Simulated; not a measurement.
Input file:

```yaml
crystal:
  periodic: [false, false, false]
  atoms:
    - { symbol: B, position_ang: [0.0, 0.0, 0.0] }
    - { symbol: H, position_ang: [0.0, 0.0, 1.44] }
    - { symbol: F, position_ang: [1.1431, 0.0, -0.66] }
    - { symbol: O, position_ang: [-1.2211, 0.0, -0.705] }
    - { symbol: H, position_ang: [-1.7308, -0.8467, -0.4965] }
    - { symbol: H, position_ang: [0.0, 0.0, 2.4] }
magnetization:
  spin_polarized: true
  initial_magnetization: 1
basis:
  gaussian: { orbitals: def2-SVP }
hamiltonian:
  xc: b3lyp
  dispersion: d4
relax:
  f_tol: 0.15
  max_steps: 25
  restrain:
    - { distance: [1, 5], at: 0.66, k: 30.0 }
    - { distance: [0, 1], at: 2.39, k: 30.0 }
```

Launched with:

```bash
$ dft run input.yaml --threads 1 --pin off --max-ram 2048MiB --backend cpu --events-out ev --progress --plain --runs-dir out
```

Hardware: 1 thread of Arm Neoverse V1, on a shared host.

Task: Roughly how long does this run take, and how much memory?

Result: 19 s, with a peak of 0.13 GiB, for 8 ionic steps.
